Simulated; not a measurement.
Input (B3LYP-D3(BJ)/def2-TZVP):

Input:
```yaml
crystal:
  periodic: [false, false, false]
  atoms:
    - {symbol: C, position_ang: [-0.32424480, 0.00844780, 0.31712465]}
    - {symbol: F, position_ang: [-0.18691175, 1.15987850, -0.57705896]}
    - {symbol: F, position_ang: [-0.22043894, -1.10338214, -0.62960652]}
    - {symbol: H, position_ang: [0.70853926, -0.01809487, 0.79640347]}
basis:
  gaussian:
    orbitals: def2-TZVP
hamiltonian:
  xc: b3lyp
  dispersion: d3bj
total_charge: -1
relax: {f_tol: 0.002, max_steps: 150}
```

Output:

```
Functional definition: B3LYP
integrals: 0.02 GiB planned
536 factors; their error is unknown
mean field: 0.22 GiB planned
mean field evaluation 1: about -6486.0564 eV, gradient 3.7e1 eV
mean field evaluation 2: about -6483.6802 eV, gradient 5.8e1 eV
mean field evaluation 4: about -6488.3278 eV, gradient 1.3e0 eV
mean field evaluation 8: about -6488.3463 eV, gradient 3.6e-2 eV
mean field -6488.34629029 eV, -238.4423282091 hartree, gradient 2.4e-5 eV, S^2 0.000000; 0 other end points of the search recorded, 0 dependent functions left out
the calculation of the forces begins
reference -6488.34643942 eV, -238.4423336895 hartree; 13, 13 occupied and 86, 86 virtual orbitals, 536 factors
relax step   1: F+E_penalty+E_count = -6488.39465611 eV  Δ(F+E_penalty+E_count) = +0.000e0 eV  max|allowed force component| = 5.553e-1 eV/Å  Δτ_max = 0.0000 Å  (25 SCF iters, accepted)
these checks for a lower state are left out or cut short: starts, cluster_reference, orbital_swaps, neighbouring_geometries, increment
integrals: 0.02 GiB planned
536 factors; their error is unknown
mean field: 0.22 GiB planned
mean field evaluation 16: about -6488.3205 eV, gradient 2.5e0 eV
mean field -6488.35544143 eV, -238.4426645073 hartree, gradient 5.9e-6 eV, S^2 0.000000; 0 other end points of the search recorded, 0 dependent functions left out
the calculation of the forces begins
reference -6488.35559081 eV, -238.4426699969 hartree; 13, 13 occupied and 86, 86 virtual orbitals, 536 factors
relax step   2: F+E_penalty+E_count = -6488.40388300 eV  Δ(F+E_penalty+E_count) = -9.227e-3 eV  max|allowed force component| = 3.855e-1 eV/Å  Δτ_max = 0.0349 Å  (30 SCF iters, accepted)
these checks for a lower state are left out or cut short: starts, cluster_reference, orbital_swaps, neighbouring_geometries, increment
integrals: 0.02 GiB planned
536 factors; their error is unknown
mean field: 0.22 GiB planned
mean field -6488.36041141 eV, -238.4428471508 hartree, gradient 5.6e-6 eV, S^2 0.000000; 0 other end points of the search recorded, 0 dependent functions left out
the calculation of the forces begins
reference -6488.36056046 eV, -238.4428526280 hartree; 13, 13 occupied and 86, 86 virtual orbitals, 536 factors
relax step   3: F+E_penalty+E_count = -6488.40881634 eV  Δ(F+E_penalty+E_count) = -4.933e-3 eV  max|allowed force component| = 1.020e-1 eV/Å  Δτ_max = 0.0090 Å  (30 SCF iters, accepted)
these checks for a lower state are left out or cut short: starts, cluster_reference, orbital_swaps, neighbouring_geometries, increment
integrals: 0.02 GiB planned
536 factors; their error is unknown
mean field: 0.22 GiB planned
mean field evaluation 32: about -6488.3609 eV, gradient 2.9e-1 eV
mean field -6488.36096465 eV, -238.4428674819 hartree, gradient 5.6e-6 eV, S^2 0.000000; 0 other end points of the search recorded, 0 dependent functions left out
the calculation of the forces begins
reference -6488.36111361 eV, -238.4428729560 hartree; 13, 13 occupied and 86, 86 virtual orbitals, 536 factors
relax step   4: F+E_penalty+E_count = -6488.40935729 eV  Δ(F+E_penalty+E_count) = -5.410e-4 eV  max|allowed force component| = 2.035e-2 eV/Å  Δτ_max = 0.0034 Å  (30 SCF iters, accepted)
these checks for a lower state are left out or cut short: starts, cluster_reference, orbital_swaps, neighbouring_geometries, increment
integrals: 0.02 GiB planned
536 factors; their error is unknown
mean field: 0.22 GiB planned
mean field -6488.36100053 eV, -238.4428688003 hartree, gradient 5.6e-6 eV, S^2 0.000000; 0 other end points of the search recorded, 0 dependent functions left out
the calculation of the forces begins
reference -6488.36114948 eV, -238.4428742743 hartree; 13, 13 occupied and 86, 86 virtual orbitals, 536 factors
relax step   5: F+E_penalty+E_count = -6488.40938994 eV  Δ(F+E_penalty+E_count) = -3.264e-5 eV  max|allowed force component| = 7.673e-3 eV/Å  Δτ_max = 0.0013 Å  (30 SCF iters, accepted)
these checks for a lower state are left out or cut short: starts, cluster_reference, orbital_swaps, neighbouring_geometries, increment
integrals: 0.02 GiB planned
536 factors; their error is unknown
mean field: 0.22 GiB planned
mean field -6488.36100024 eV, -238.4428687898 hartree, gradient 5.6e-6 eV, S^2 0.000000; 0 other end points of the search recorded, 0 dependent functions left out
the calculation of the forces begins
reference -6488.36114920 eV, -238.4428742640 hartree; 13, 13 occupied and 86, 86 virtual orbitals, 536 factors
relax step   6: F+E_penalty+E_count = -6488.40938948 eV  Δ(F+E_penalty+E_count) = +4.575e-7 eV  max|allowed force component| = 7.784e-3 eV/Å  Δτ_max = 0.0004 Å  (31 SCF iters, rejected (line search))
these checks for a lower state are left out or cut short: starts, cluster_reference, orbital_swaps, neighbouring_geometries, increment
integrals: 0.02 GiB planned
536 factors; their error is unknown
mean field: 0.22 GiB planned
mean field -6488.36100219 eV, -238.4428688615 hartree, gradient 5.6e-6 eV, S^2 0.000000; 0 other end points of the search recorded, 0 dependent functions left out
the calculation of the forces begins
reference -6488.36115115 eV, -238.4428743355 hartree; 13, 13 occupied and 86, 86 virtual orbitals, 536 factors
relax step   7: F+E_penalty+E_count = -6488.40939201 eV  Δ(F+E_penalty+E_count) = -2.073e-6 eV  max|allowed force component| = 4.086e-4 eV/Å  Δτ_max = 0.0002 Å  (31 SCF iters, accepted)
integrals: 0.02 GiB planned
536 factors; their error is unknown
mean field: 0.22 GiB planned
mean field evaluation 64: about -6488.3610 eV, gradient 5.6e-6 eV
mean field -6488.36100219 eV, -238.4428688615 hartree, gradient 5.6e-6 eV, S^2 0.000000; 1 other end points of the search recorded, 0 dependent functions left out
the calculation of the forces begins
reference -6488.36115115 eV, -238.4428743355 hartree; 13, 13 occupied and 86, 86 virtual orbitals, 536 factors
Total energy: -6488.40954097 eV, -238.4446526285 hartree
Atom 0 at    -0.337942     0.008327     0.333590 Å, force     0.000345     0.000059    -0.000159 eV/Å
Atom 1 at    -0.174346     1.163594    -0.570930 Å, force     0.000015    -0.000146     0.000231 eV/Å
Atom 2 at    -0.208072    -1.107912    -0.623850 Å, force     0.000048     0.000102     0.000221 eV/Å
Atom 3 at     0.697304    -0.017159     0.768052 Å, force    -0.000409    -0.000015    -0.000293 eV/Å
Dipole moment:     0.311326     0.001056    -0.243925 e Å
```
